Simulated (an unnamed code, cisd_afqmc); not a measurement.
System: C$_{2}$H$_{4}$O$_{2}$, charge 0, singlet. C2H4O2 (SMILES CC(=O)O).
B3LYP-D3(BJ)/def2-TZVP minimum from the unnamed code:
```
C
O 1 1.2025
O 1 1.3558 2 122.39
H 3 0.9701 1 106.86 2 -0.03
C 1 1.5012 2 126.08 3 -179.94
H 5 1.0858 1 109.58 2 -0.86
H 5 1.0907 6 110.18 1 120.98
H 5 1.0909 6 110.09 7 118.23
```

Total energies in cc-pVTZ, 24 correlated electrons, 4 frozen orbitals. Radicals and triplets start from unrestricted determinants; spin-orbit coupling is neglected. Correlated methods leave the cores frozen. No relativity. The Monte Carlo rows (phaseless AFQMC, CISD trial, step 0.005/hartree) carry one-sigma bars that omit the constraint's bias. Outlying blocks are dropped, and bars are widened where a walk drifts. Over all cases where full CI ran beside it in this data, AFQMC minus full CI had a median of +0.1 mEh and passed +0.4 mEh in a tenth of the cases.

```tsv
method	program	energy (Eh)	minus AFQMC/CISD (mEh)
HF	unnamed code	-227.90250	851.5 ± 0.4
MP2	unnamed code	-228.70365	50.3 ± 0.4
CCSD	unnamed code	-228.71893	35.0 ± 0.4
CCSD(T)	unnamed code	-228.75241	1.6 ± 0.4
AFQMC/CISD	cisd_afqmc	-228.7540 ± 0.0004	0.0
```
